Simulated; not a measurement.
Input (CCSD(T)/aug-cc-pVDZ):

Input:
```yaml
crystal:
  periodic: [false, false, false]
  atoms:
    - {symbol: N, position_ang: [-0.00000000, -0.00000000, -0.55206952]}
    - {symbol: N, position_ang: [0.00000000, 0.00000000, 0.55206952]}
basis:
  gaussian:
    orbitals: aug-cc-pVDZ
total_charge: 1
magnetization: {spin_polarized: true, initial_magnetization: 1}
correlation: {method: ccsd_t, electrons: outside_noble_gas}
output: {forces: true}
```

Output:

```
Functional definition: HF
integrals: 0.02 GiB planned
462 factors; integrals over basis functions are off by at most 6.1e-4 eV
mean field: 0.07 GiB planned
mean field evaluation 1: about -2948.7421 eV, gradient 1.0e1 eV
mean field evaluation 2: about -2948.7488 eV, gradient 9.9e0 eV
mean field evaluation 4: about -2949.2637 eV, gradient 8.4e-1 eV
mean field evaluation 8: about -2949.2689 eV, gradient 9.0e-5 eV
mean field evaluation 16: about -2949.2689 eV, gradient 5.4e-6 eV
mean field evaluation 32: about -2949.7914 eV, gradient 7.1e-2 eV
mean field evaluation 64: about -2949.6906 eV, gradient 2.3e-6 eV
mean field evaluation 96: about -2949.6967 eV, gradient 9.9e-1 eV
mean field evaluation 128: about -2949.6899 eV, gradient 1.9e-1 eV
mean field evaluation 160: about -2949.6917 eV, gradient 6.9e-2 eV
mean field evaluation 192: about -2949.2689 eV, gradient 4.7e-3 eV
mean field -2949.79061731 eV, -108.4028057464 hartree, gradient 2.7e-6 eV, S^2 0.816572; 15 other end points of the search recorded, 0 dependent functions left out
determinant -2949.79061731 eV, -108.4028057464 hartree, with singles and doubles -2957.47861761 eV, -108.6853345462 hartree
determinant -2949.77793557 eV, -108.4023397010 hartree, with singles and doubles -2958.07652948 eV, -108.7073074021 hartree
determinant -2949.69063557 eV, -108.3991314852 hartree, with singles and doubles -2957.01861728 eV, -108.6684298460 hartree
determinant -2949.59162712 eV, -108.3954929917 hartree, with singles and doubles -2958.07619619 eV, -108.7072951540 hartree
determinant -2949.26893298 eV, -108.3836342006 hartree, with singles and doubles -2958.23507564 eV, -108.7131338660 hartree
determinant -2949.79061731 eV, -108.4028057464 hartree, with singles and doubles -2957.47384179 eV, -108.6851590381 hartree
determinant -2949.77793557 eV, -108.4023397010 hartree, with singles and doubles -2958.09737673 eV, -108.7080735243 hartree
determinant -2949.69063557 eV, -108.3991314852 hartree, with singles and doubles -2957.01846203 eV, -108.6684241403 hartree
determinant -2949.59162712 eV, -108.3954929917 hartree, with singles and doubles -2958.08600222 eV, -108.7076555188 hartree
determinant -2949.26893298 eV, -108.3836342006 hartree, with singles and doubles -2958.23212740 eV, -108.7130255203 hartree
determinant -2949.79061731 eV, -108.4028057464 hartree, with singles and doubles -2957.00633323 eV, -108.6679784152 hartree
determinant -2949.77793557 eV, -108.4023397010 hartree, with singles and doubles -2958.19973609 eV, -108.7118351614 hartree
determinant -2949.59162712 eV, -108.3954929917 hartree, with singles and doubles -2958.22564055 eV, -108.7127871327 hartree
determinant -2949.26893298 eV, -108.3836342006 hartree, with singles and doubles -2958.23286777 eV, -108.7130527282 hartree
2 core orbitals not correlated
reference -2949.26893298 eV, -108.3836342006 hartree; 5, 4 occupied and 39, 40 virtual orbitals, 462 factors
densities: 0.15 GiB planned
second order -9.16181235 eV of doubles, -0.00000000 eV of singles
coupled cluster: 0.12 GiB planned
cycle   1  -8.25844813 eV  change    8.9e-1 eV  update   1.2e-1
cycle   2  -8.81553329 eV  change   -5.6e-1 eV  update   4.2e-2
cycle   3  -8.94450312 eV  change   -1.3e-1 eV  update   1.8e-2
cycle   4  -8.96612099 eV  change   -2.2e-2 eV  update   5.1e-3
cycle   5  -8.96319442 eV  change    2.9e-3 eV  update   1.3e-3
cycle   6  -8.96368893 eV  change   -4.9e-4 eV  update   3.3e-4
cycle   7  -8.96408315 eV  change   -3.9e-4 eV  update   1.1e-4
cycle   8  -8.96390621 eV  change    1.8e-4 eV  update   4.5e-5
cycle   9  -8.96392348 eV  change   -1.7e-5 eV  update   1.7e-5
cycle  10  -8.96393574 eV  change   -1.2e-5 eV  update   5.5e-6
cycle  11  -8.96393442 eV  change    1.3e-6 eV  update   1.9e-6
cycle  12  -8.96393568 eV  change   -1.3e-6 eV  update   6.4e-7
coupled cluster: 0.12 GiB planned
perturbative correction -0.48145606 eV, -0.0176931839 hartree
WARN: the results are in doubt because among natural orbitals full CI differs from the method by -0.105 eV
the calculation of the forces begins
Total energy: -2958.71432471 eV, -108.7307459447 hartree
Atom 0 at    -0.000000    -0.000000    -0.552070 Å, force     0.000000    -0.000000    -4.777728 eV/Å
Atom 1 at     0.000000     0.000000     0.552070 Å, force    -0.000000    -0.000000     4.777728 eV/Å
Dipole moment:     0.000000     0.000000     0.000000 e Å
In doubt: among natural orbitals full CI differs from the method by -0.105 eV
```

The program attaches cautions to this result: large difference.
